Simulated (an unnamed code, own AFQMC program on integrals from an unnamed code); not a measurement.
Breaking Mg3–C2 in C$_{3}$H$_{8}$Mg, singlet

```xyz
12

C    -1.3488    1.5968    0.7897
C    -0.7213    0.2604    1.1974
Mg    0.5300   -0.6825   -0.2260
C     1.7745   -1.6260   -1.6307
H    -1.9844    1.5034   -0.1076
H    -1.9893    2.0312    1.5793
H    -0.5883    2.3607    0.5533
H    -0.1386    0.3951    2.1289
H    -1.5208   -0.4536    1.4743
H     2.4740   -0.9189   -2.1106
H     1.1991   -2.1034   -2.4432
H     2.3908   -2.4183   -1.1706
```

Products: CH₃Mg (doublet; Mg–CH3) and C2H5 (doublet; CH3–CH2), each relaxed with PBE0/def2-SVP like the molecule; electronic energies without zero-point terms. Determinants: RHF, UHF and UHF in that order.

Basis def2-TZVP. Noble-gas cores (and the filled d shells of Ga–Kr and In–Xe) are frozen. The unnamed code and our own AFQMC program on the same integrals; the CISD trial comes from CCSD amplitudes, and released means the phaseless constraint is let go. Uncertainties: one standard error, sampling alone. The errors of all members are added in quadrature.

No full CI on the walks' own integrals is used here. The released AFQMC energy serves as the reference, which it does only where one determinant dominates, the energy is flat over the last release times and near the phaseless one (40 meV or 2 meV an electron, half that with transition metals). On small molecules, where full CI could be run and the noise was under 10 meV, such values lay within 10 meV of it in 19 cases of 20, a flattering rate, since the rule was set on those same cases; what remains of the bias isn't in the error bar. Each member takes its own surest rung, up to full CI.

The best estimate is CCSD(T) at the basis-set limit (CBS: def2-TZVPP and def2-QZVPP, with their diffuse functions for anions and beside diffuse sets, CCSD(T) itself extrapolated) plus the step from CCSD(T) to AFQMC with the constraint released in def2-TZVP. Rows without CBS are in def2-TZVP; B2PLYP and the wave-function rows carry a basis error of their own. Core correlation and relativity beyond core potentials are missing, and ± holds the sampling alone.

Cautions: C₃H₈Mg (singlet): the released value is read at 0.99 1/Eh, later times being too noisy (meV from the phaseless value at times in 1/Eh: -16 ± 10 at 0.24, -31 ± 12 at 0.51, -27 ± 8 at 0.99, -11 ± 25 at 1.50); CH₃Mg (doublet): its ph-AFQMC/CISD value lies 15 ± 3 meV above CCSDT(Q).

```csv
level,bond energy (eV)
B2PLYP,2.382
PBE,2.353
wB97M-V,2.603
```

**Question.** From these cheaper values, estimate the bond energy at the level of the best estimate.

**Answer.** 2.567 ± 0.009 eV (best estimate, highest rung released AFQMC).

```json
{"level": "HF", "bond energy (eV)": "1.277", "error against the best estimate (eV)": "-1.290 ± 0.009"}
{"level": "MP2", "bond energy (eV)": "2.547", "error against the best estimate (eV)": "-0.020 ± 0.009"}
{"level": "CCSD", "bond energy (eV)": "2.365", "error against the best estimate (eV)": "-0.202 ± 0.009"}
{"level": "CCSD(T)", "bond energy (eV)": "2.450", "error against the best estimate (eV)": "-0.117 ± 0.009"}
{"level": "ph-AFQMC/CISD", "bond energy (eV)": "2.467 ± 0.012", "error against the best estimate (eV)": "-0.100 ± 0.015"}
{"level": "released AFQMC", "bond energy (eV)": "2.468 ± 0.009", "error against the best estimate (eV)": "-0.099"}
{"level": "HF/CBS", "bond energy (eV)": "1.273", "error against the best estimate (eV)": "-1.294 ± 0.009"}
{"level": "MP2/CBS", "bond energy (eV)": "2.662", "error against the best estimate (eV)": "0.094 ± 0.009"}
{"level": "CCSD(T)/CBS", "bond energy (eV)": "2.548", "error against the best estimate (eV)": "-0.019 ± 0.009"}
{"level": "r2SCAN", "bond energy (eV)": "2.205", "error against the best estimate (eV)": "-0.362 ± 0.009"}
{"level": "PBE0", "bond energy (eV)": "2.305", "error against the best estimate (eV)": "-0.263 ± 0.009"}
{"level": "B3LYP", "bond energy (eV)": "2.273", "error against the best estimate (eV)": "-0.295 ± 0.009"}
```

Correlation beyond CCSD(T) changes it by less than twice the noise. Going to the basis-set limit adds 0.098 eV at CCSD(T). The perturbative (T) step is worth +0.085 eV. The functionals spread over 0.398 eV; wB97M-V comes nearest and r2SCAN is 0.362 eV too low.

Best estimates are given only where the step beyond CCSD(T) is under 0.3 eV and no member's determinant is very poor (T1 over 0.05, or 0.07 for open shells, ⟨S²⟩ too high by 0.3, two states mixed), so the hardest cases are missing from such tables.

The functionals ran in a triple-zeta set and keep a basis error of their own, a few kJ/mol for each bond in atomization energies and more for double hybrids, so close places among them and the extrapolated levels can swap.

Each member of a difference takes its own highest rung, so a best estimate needn't equal the limit plus the step of one row. Released energies are given only where the last usable release times agree within the noise; a slower fall can still hide under it.

Cost, on AMD EPYC 7R13 (Zen 3): PBE/def2-TZVP in the unnamed code (2 runs, 5 to 12 atoms), 1.3 to 6 s each on one thread; B3LYP/def2-TZVP in the unnamed code (2 runs, 5 to 12 atoms), 1.7 to 8 s each on one thread; B2PLYP/def2-TZVP in the unnamed code (2 runs, 5 to 12 atoms), 2.6 to 9.5 s each on one thread; r2SCAN/def2-TZVP in the unnamed code (2 runs, 5 to 12 atoms), 3 to 11 s each on one thread; CCSDT(Q)/def2-TZVP in the unnamed code (5 atoms), 10 s on one NVIDIA H100 GPU, with one thread. The times give a sense of scale, and aren't a controlled comparison. The hosts and some GPUs were shared with other jobs. The unnamed code was a development build.
